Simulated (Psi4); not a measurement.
**C3H6F2 (1,3-difluoropropane) at HF/STO-3G**

What is the energy change on altering one bond length of C3H6F2 (1,3-difluoropropane) at HF/STO-3G? 

The calculation is run with Psi4 1.11.

2 further runs of the same task are left out: 2 set aside as unsound or not needed.

## 1. The structure to begin with

C3H6F2 has 11 atoms, charge 0, and is taken as a singlet. SMILES: `FCCCF`. The shape is that of a PBE0-D4/def2-TZVP optimisation. This is one conformer, not always the lowest.

Bond lengths: F1–C2 1.383 Å, C2–C3 1.509 Å, C3–C4 1.507 Å, C4–F5 1.386 Å, C2–H6 1.096 Å, C2–H7 1.093 Å, C3–H8 1.093 Å, C3–H9 1.095 Å, C4–H10 1.095 Å, C4–H11 1.093 Å. Some angles: F1–C2–C3 109.8°, C2–C3–C4 112.4°, C3–C4–F5 110.3°, F1–C2–H6 107.7°, F1–C2–H7 107.9°, C3–C2–H6 111.1°, C3–C2–H7 111.3°, C2–C3–H8 109.6°, C2–C3–H9 109.3°, C4–C3–H8 109.6°.

## 2. The energy at HF/STO-3G

c3h6f2.json

```json
{
 "schema_name": "qcschema_input",
 "schema_version": 1,
 "molecule": {
  "schema_name": "qcschema_molecule",
  "schema_version": 2,
  "symbols": ["F", "C", "C", "C", "F", "H", "H", "H", "H", "H", "H"],
  "geometry": [-3.712178, 2.70741062, -0.20238967, -1.3517211, 1.89104893, 0.56805167, -0.7086473, -0.56465017, -0.73283579, 1.82831003, -1.58396844, 0.0655735, 3.73334293, 0.07596699, -0.62587729, -1.4069011, 1.65407728, 2.6240737, 0.01511781, 3.36711401, 0.10223418, -0.73359168, -0.29158474, -2.78092096, -2.1506973, -1.97703147, -0.27797871, 1.93923695, -1.82944386, 2.11800504, 2.21740463, -3.39772757, -0.84262888],
  "molecular_charge": 0,
  "molecular_multiplicity": 1,
  "fix_symmetry": "c1"
 },
 "driver": "energy",
 "model": {
  "method": "scf",
  "basis": "STO-3G"
 },
 "keywords": {
  "reference": "rhf",
  "puream": true,
  "e_convergence": 1e-09,
  "d_convergence": 1e-08,
  "scf_type": "pk"
 }
}
```

Started as:

```sh
$ psi4 --qcschema c3h6f2.json -n 1 --memory 1600MB
```

stdout, shortened:

```text
[...]
  Running in c1 symmetry.
[...]
  Nuclear repulsion =  184.503528997433932
[...]
  Multiplicity = 1
[...]
  Nalpha       = 21
  Nbeta        = 21
[...]
    Number of basis functions: 31
[...]
   @RHF iter   1:  -311.65944698996975   -3.31211e+00   1.23309e-02 DIIS/ADIIS
[...]
   @RHF iter  10:  -311.77683248909915   -7.95808e-13   3.00412e-09 DIIS
[...]
    Orbital Energies [Eh]
    ---------------------
    Doubly Occupied:
       1A    -25.917870     2A    -25.915153     3A    -11.119943
       4A    -11.115562     5A    -11.064349     6A     -1.483023
       7A     -1.479458     8A     -1.030166     9A     -0.880210
      10A     -0.783450    11A     -0.648815    12A     -0.624533
      13A     -0.599394    14A     -0.567055    15A     -0.526287
      16A     -0.512491    17A     -0.485364    18A     -0.429212
      19A     -0.411577    20A     -0.408167    21A     -0.391938
[...]
  @RHF Final Energy:  -311.77683248909915
   => Energetics <=
    Nuclear Repulsion Energy =            184.5035289974339321
    One-Electron Energy =                -799.7726878418204706
    Two-Electron Energy =                 303.4923263552873891
    Total Energy =                       -311.7768324890991494
[...]
 Multipole Moments:
 ------------------------------------------------------------------------------------
     Multipole            Electronic (a.u.)      Nuclear  (a.u.)        Total (a.u.)
 ------------------------------------------------------------------------------------
 L = 1.  Multiply by 2.5417464519 to convert [e a0] to [Debye]
 Dipole X            :          0.0569679           -0.0079578            0.0490101
 Dipole Y            :          3.3299073           -3.7858827           -0.4559754
 Dipole Z            :         -1.0668884            1.2759935            0.2091051
 Magnitude           :                                                    0.5040243
[...]
```

The result, in JSON:

```text
{
 "driver": "energy",
 "model": {
  "method": "scf",
  "basis": "STO-3G"
 },
 "success": true,
 "return_result": -311.77683248909915,
 "properties": {
  "calcinfo_nbasis": 31,
  "calcinfo_nmo": 31,
  "calcinfo_nalpha": 21,
  "calcinfo_nbeta": 21,
  "calcinfo_natom": 11,
  "nuclear_repulsion_energy": 184.50352899743393,
  "return_energy": -311.77683248909915,
  "scf_one_electron_energy": -799.7726878418205,
  "scf_two_electron_energy": 303.4923263552874,
  "scf_dipole_moment": [0.04901007697084836, -0.45597535829244995, 0.20910511608743976],
  "scf_total_energy": -311.77683248909915,
  "scf_iterations": 10
 }
}
```

Run time: 1.2 s. Hardware: 1 thread of Intel Xeon 6975P-C (Granite Rapids), shared host; peak memory 0.18 GiB.

## 3. The distorted shape, same level

calc.inp

```
memory 1600 MB

molecule m {
  F     -2.015456     1.627666    -0.003818
  C     -0.766356     1.195666     0.403882
  C     -0.375000    -0.298800    -0.387800
  C      0.967500    -0.838200     0.034700
  F      1.975600     0.040200    -0.331200
  H     -0.795556     1.070266     1.491882
  H     -0.043056     1.976766     0.157382
  H     -0.388200    -0.154300    -1.471600
  H     -1.138100    -1.046200    -0.147100
  H      1.026200    -0.968100     1.120800
  H      1.173400    -1.798000    -0.445900
  units angstrom
  symmetry c1
  no_reorient
  no_com
}

set {
  basis STO-3G
  puream true
  e_convergence 1e-09
  d_convergence 1e-08
  scf_type pk
}

e, wfn = energy('scf', return_wfn=True)
oeprop(wfn, 'LOWDIN_CHARGES', 'MAYER_INDICES', 'DIPOLE')
```

Started as:

```sh
$ psi4 -n 1 calc.inp calc.out
```

calc.out:

```text
[...]
  Running in c1 symmetry.
[...]
  Nuclear repulsion =  178.981983696143857
[...]
  Multiplicity = 1
[...]
  Nalpha       = 21
  Nbeta        = 21
[...]
    Number of basis functions: 31
[...]
   @RHF iter   1:  -311.64421464670801   -3.51040e+00   1.21946e-02 DIIS/ADIIS
[...]
   @RHF iter  10:  -311.75912523802651   -7.95808e-13   7.43342e-09 DIIS
[...]
    Orbital Energies [Eh]
    ---------------------
    Doubly Occupied:
       1A    -25.922506     2A    -25.915303     3A    -11.118430
       4A    -11.116432     5A    -11.062829     6A     -1.481848
       7A     -1.480028     8A     -0.998215     9A     -0.868899
      10A     -0.785060    11A     -0.631800    12A     -0.616352
      13A     -0.588919    14A     -0.562808    15A     -0.524015
      16A     -0.513382    17A     -0.486672    18A     -0.424432
      19A     -0.413450    20A     -0.409229    21A     -0.370951
[...]
  @RHF Final Energy:  -311.75912523802651
   => Energetics <=
    Nuclear Repulsion Energy =            178.9819836961438568
    One-Electron Energy =                -788.8990954630392025
    Two-Electron Energy =                 298.1579865288688325
    Total Energy =                       -311.7591252380265132
[...]
 Multipole Moments:
 ------------------------------------------------------------------------------------
     Multipole            Electronic (a.u.)      Nuclear  (a.u.)        Total (a.u.)
 ------------------------------------------------------------------------------------
 L = 1.  Multiply by 2.5417464519 to convert [e a0] to [Debye]
 Dipole X            :          2.9950094           -2.9614881            0.0335213
 Dipole Y            :        -27.7301964           27.2937339           -0.4364624
 Dipole Z            :          4.0065029           -3.7889122            0.2175906
 Magnitude           :                                                    0.4888444
[...]
```

Run time: 1.1 s. Hardware: 1 thread of Intel Xeon 6975P-C (Granite Rapids), shared host; peak memory 0.18 GiB.

## 4. Summary of results

At HF/STO-3G:

| quantity | value |
| --- | --- |
| first shape: total energy | -311.77683 Eh |
| first shape: dipole moment | 1.28 D |
| first shape: HOMO energy | -10.67 eV |
| first shape: LUMO energy | 14.64 eV |
| first shape: HOMO–LUMO gap | 25.30 eV |
| distorted shape: total energy | -311.75913 Eh |
| distorted shape: dipole moment | 1.24 D |
| distorted shape: HOMO energy | -10.09 eV |
| distorted shape: LUMO energy | 12.89 eV |
| distorted shape: HOMO–LUMO gap | 22.98 eV |
| energy change with the C2–C3 bond stretched from 1.509 to 1.736 Å | 0.482 eV |

With the C2–C3 bond stretched from 1.509 to 1.736 Å the energy rises by 0.48 eV (46.5 kJ/mol). The first shape isn't relaxed at this level, so the change isn't measured from a minimum. The minimal basis adds a large error of its own.
